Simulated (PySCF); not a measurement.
# One shape, several levels: CH3NS (thioformamide)

Aim: a comparison of 5 runs (HF/def2-SVP, PBE/6-31G*, M06-2X/pcseg-2, MP2/def2-TZVP, CCSD/cc-pVDZ) of CH3NS (thioformamide). The job is set up through a Python script.

Program for the calculation: PySCF 2.14.0.

### 1 Starting point

The species is CH3NS (6 atoms), meant as a singlet with charge 0. SMILES: `NC=S`. The shape is that of a PBE0-D4/def2-TZVP optimisation. This is one conformer, not always the lowest.

Bond lengths: N1–C2 1.334 Å, C2–S3 1.630 Å, N1–H4 1.007 Å, N1–H5 1.005 Å, C2–H6 1.092 Å. Angles: N1–C2–S3 126.0°, N1–C2–H6 112.7°, S3–C2–H6 121.3°, C2–N1–H4 119.2°, C2–N1–H5 121.6°, H4–N1–H5 119.2°.

### 2 Energy and forces at HF/def2-SVP (run 1)

input.py reads:

```python
# NC=S
from pyscf import gto

mol = gto.Mole()
mol.atom = '''
N       -0.636300      -0.048520      -0.353380
C        0.513110       0.141070       0.297200
S        1.569440      -1.020450       0.735440
H       -0.905950      -0.983900      -0.612500
H       -1.239950       0.718840      -0.591650
H        0.699650       1.192950       0.524900
'''
mol.verbose = 4
mol.max_memory = 1860
mol.basis = 'def2-svp'
mol.build()

myscf = mol.RHF()
myscf.conv_tol = 1e-10
myscf.kernel()
if not myscf.converged:
    myscf = myscf.newton().run(myscf.mo_coeff, myscf.mo_occ)

e_tot = myscf.e_tot
print('Final energy', e_tot)
grad = myscf.nuc_grad_method().kernel()
myscf.analyze()
```

The run is started by

```console
$ OMP_NUM_THREADS=1 python input.py
```

The log of the run:

```text
PySCF version 2.14.0

[... 82 lines left out ...]
Two-electron Energy =                  279.187979049436763
[... 10 lines left out ...]
MO #7   energy= -6.58061325478389  occ= 2
[... 8 lines left out ...]
MO #16  energy= -0.323049245733937 occ= 2
[... 8 lines left out ...]
MO #25  energy= 0.671267676997394  occ= 0
[... 8 lines left out ...]
MO #34  energy= 1.00898874561607   occ= 0
[... 8 lines left out ...]
MO #43  energy= 1.52652134423654   occ= 0
[... 8 lines left out ...]
MO #52  energy= 2.35539403319096   occ= 0
[... 8 lines left out ...]
MO #61  energy= 3.80605575004731   occ= 0
[... 70 lines left out ...]
Dipole moment(X, Y, Z, Debye): -3.66686,  2.39056, -1.71782
```

Run time: 4.5 s. Hardware: 1 thread of Intel Xeon at 2.50GHz (Skylake/Cascade Lake), shared host; peak memory 0.13 GiB.

### 3 Energy and forces at PBE/6-31G(d) (spherical functions) (run 2)

mol.xyz reads:

```xyz
6
CH3NS
N     -0.636300    -0.048520    -0.353380
C      0.513110     0.141070     0.297200
S      1.569440    -1.020450     0.735440
H     -0.905950    -0.983900    -0.612500
H     -1.239950     0.718840    -0.591650
H      0.699650     1.192950     0.524900
```

run.py reads:

```python
import pyscf.grad
from pyscf import gto, dft

mol = gto.Mole()
mol.atom = 'mol.xyz'
mol.spin = 0
mol.verbose = 4
mol.charge = 0
mol.max_memory = 1860
mol.basis = '6-31g*'
mol.build()

myscf = dft.RKS(mol, xc='pbe')
myscf.grids.level = 5
myscf.conv_tol = 1e-10
myscf.kernel()
if not myscf.converged:
    myscf = myscf.newton().run(myscf.mo_coeff, myscf.mo_occ)

etot = myscf.e_tot
print(f'total energy: {etot:.8f} hartree')
grad = myscf.Gradients().kernel()
myscf.analyze()
```

The run is started by

```console
$ OMP_NUM_THREADS=1 python run.py
```

The log of the run:

```text
PySCF version 2.14.0

[... 94 lines left out ...]
Nuclear Repulsion Energy =              95.091829947191670
[... 9 lines left out ...]
MO #4   energy= -7.62723632156461  occ= 2
[... 7 lines left out ...]
MO #12  energy= -0.425343574589842 occ= 2
[... 7 lines left out ...]
MO #20  energy= 0.0814287909109805 occ= 0
[... 7 lines left out ...]
MO #28  energy= 0.526806454145489  occ= 0
[... 7 lines left out ...]
MO #36  energy= 0.797543790440814  occ= 0
[... 7 lines left out ...]
MO #44  energy= 1.47060261570973   occ= 0
[... 7 lines left out ...]
MO #52  energy= 2.61388514700823   occ= 0
[... 61 lines left out ...]
Dipole moment(X, Y, Z, Debye): -3.71417,  2.06990, -1.78197
```

Wall time 21 s (1 thread of Intel Xeon at 2.50GHz (Skylake/Cascade Lake), shared host); peak memory 0.54 GiB.

Runs 3 to 4 aren't shown in full; the table further down has their settings and results.

### 4 A single-point energy at CCSD/cc-pVDZ (run 5)

run.py reads:

```python
from pyscf import gto, scf, cc

system = gto.Mole()
system.atom = '''
N     -0.636300    -0.048520    -0.353380
C      0.513110     0.141070     0.297200
S      1.569440    -1.020450     0.735440
H     -0.905950    -0.983900    -0.612500
H     -1.239950     0.718840    -0.591650
H      0.699650     1.192950     0.524900
'''
system.max_memory = 1860
system.charge = 0
system.basis = 'cc-pvdz'
system.verbose = 4
system.build()

mf = scf.RHF(system)
mf.conv_tol = 1e-10
mf.kernel()
if not mf.converged:
    mf = mf.newton().run(mf.mo_coeff, mf.mo_occ)

mycc = cc.CCSD(mf, frozen=7)
mycc.kernel()
e_final = mycc.e_tot
print('E = %.10f Eh' % e_final)
dip = mf.dip_moment()
pop, q = mf.mulliken_pop()
```

The run is started by

```console
$ OMP_NUM_THREADS=1 python run.py
```

The log of the run:

```text
PySCF version 2.14.0

[... 64 lines left out ...]
converged SCF energy = -491.596390329445
[... 12 lines left out ...]
Init t2, MP2 energy = -492.027999493304  E_corr(MP2) -0.431609163859003
[... 12 lines left out ...]
CCSD converged
[... 2 lines left out ...]
Dipole moment(X, Y, Z, Debye): -3.78699,  2.44134, -1.77736
[... 68 lines left out ...]
charge of    5H =      0.08356
```

Wall time 6 s (1 thread of Intel Xeon at 2.50GHz (Skylake/Cascade Lake), shared host); peak memory 0.18 GiB.

### 5 The series

```csv
run,level,integration grid,frozen core orbitals,energy (Eh),dipole moment (D) of the reference,HOMO energy (eV),LUMO energy (eV),wall time
1,HF/def2-SVP,–,–,-491.389958,4.70,-8.79,3.22,4.5 s
2,PBE/6-31G* (spherical functions),5,–,-492.537404,4.61,-4.82,-1.59,21 s
3,M06-2X/pcseg-2,5,–,-492.848023,4.45,-7.48,-0.15,2.1 min
4,MP2/def2-TZVP,–,7,-492.168265,4.81,-8.96,2.80,58 s
5,CCSD/cc-pVDZ,–,7,-492.055950,4.84,-8.81,3.21,6 s
```

### 6 Outcome

```
                                          quantity          value
                               run 5: total energy  -492.05595 Eh
       run 5: dipole moment (Hartree–Fock density)         4.84 D
        run 5: HOMO energy (Hartree–Fock orbitals)       -8.81 eV
        run 5: LUMO energy (Hartree–Fock orbitals)        3.21 eV
      run 5: HOMO–LUMO gap (Hartree–Fock orbitals)       12.01 eV
run 5: correlation energy (7 core orbitals frozen)     -459.6 mEh
                              run 5: T1 diagnostic          0.018
```

In words: Over runs 1, 2, 3 the dipole moment (its size) runs from 4.45 D (M06-2X/pcseg-2) to 4.70 D (HF/def2-SVP). The two ends differ in method and basis. Over runs 1, 2, 3 the HOMO–LUMO gap runs from 3.24 eV (PBE/6-31G*) to 12.01 eV (HF/def2-SVP). Totals of different functionals can't be ranked against each other. All runs together took 3.6 min, the longest 2.1 min.
